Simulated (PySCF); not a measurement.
A side-by-side comparison of computed properties.

First species: C₃H₅FS.
InChI=1S/C3H5FS/c4-3-1-5-2-3/h3H,1-2H2

Second species: C3H5FS.
SMILES with atom numbers: `[CH3:1][C@@:2]1([F:3])[CH2:4][S:5]1` (hydrogens: H6, H7, H8 on C1; H9, H10 on C4)

Levels: CAM-B3LYP/def2-SVPD for dipole moment, HOMO energy, LUMO energy, HOMO–LUMO gap, static isotropic polarisability and electronic spatial extent ⟨r²⟩ about the centre of nuclear charge; TDDFT CAM-B3LYP/def2-SVPD for lowest singlet excitation; TDA CAM-B3LYP/def2-SVPD for lowest triplet excitation (Tamm–Dancoff); ΔSCF CAM-B3LYP/def2-SVPD for vertical ionisation energy; PBE0-D3(BJ)/def2-SVP for rotational constant A and rotational constant C. Geometries: PBE0-D3(BJ)/def2-SVP. Each species is one conformer at its optimised geometry, gas phase, non-relativistic unless stated. Electronic properties by PySCF.

```tsv
property	column X	column Y
dipole moment	2.27 D	0.41 D
HOMO energy	-8.33 eV	-8.12 eV
LUMO energy	0.69 eV	0.75 eV
HOMO–LUMO gap	9.02 eV	8.87 eV
lowest singlet excitation	4.90 eV	4.80 eV
lowest triplet excitation (Tamm–Dancoff)	4.46 eV	4.31 eV
static isotropic polarisability	56.3 au	55.2 au
vertical ionisation energy	9.33 eV	9.12 eV
electronic spatial extent ⟨r²⟩ about the centre of nuclear charge	475 bohr²	498 bohr²
rotational constant A	6.022 GHz	9.926 GHz
rotational constant C	3.097 GHz	2.417 GHz
```

Task: Which column belongs to which species?

Result: Column X is the second species and column Y the first. The first has 10 atoms and 48 electrons, the second 10 and 48.

Task: How does each property change from the first species to the second?

Result: dipole moment +1.86 D; HOMO energy -0.21 eV; LUMO energy -0.06 eV; HOMO–LUMO gap +0.15 eV; lowest singlet excitation +0.10 eV; lowest triplet excitation (Tamm–Dancoff) +0.15 eV; static isotropic polarisability +1.1 au; vertical ionisation energy +0.21 eV; electronic spatial extent ⟨r²⟩ about the centre of nuclear charge -23 bohr²; rotational constant A -3.904 GHz; rotational constant C +0.680 GHz.

On the first: The ΔSCF ionisation energy exceeds −ε(HOMO) by 1.00 eV with CAM-B3LYP. The polarisability is 8.18 Å³ as a volume (1 au = 0.148185 Å³), or 1.15 au for each of the 48 electrons.

On the second: In wavenumbers S1 is 39500 cm⁻¹ (1 eV = 8065.54 cm⁻¹). S1 lies 4.12 eV below the HOMO–LUMO gap; its leading configuration is HOMO→LUMO, weight 0.89.

Wall time of the runs with 10 atoms in the input: PBE0-D3(BJ)/def2-SVP geometry optimisation (2 runs), 18 to 38 s each; TDDFT CAM-B3LYP/def2-SVPD (2 runs), 24 to 41 s each. They ran on one thread (processor not recorded). The times give a sense of scale, and aren't a controlled comparison.
